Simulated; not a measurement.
## fcc Ru (model structure): equilibrium lattice constant a by level of theory

No measured value is used here.

| level (code) | value (Å) |
|---|---|
| LDA | 3.747 |
| PBE | 3.811 |
| PBEsol | 3.769 |
| PBE-D3(BJ) | 3.781 |
| PBE-D4 | 3.789 |
| rVV10 | 3.845 |
| r²SCAN | 3.786 |

The program's density-functional and Hartree–Fock values are scalar-relativistic unless marked +SOC, with PAW data made under PBE.

A model structure was made by putting elements into a prototype or built by hand; it is no filed structure, need not be a known phase, and can be a saddle point held by its symmetry.

The program is an electronic-structure code.
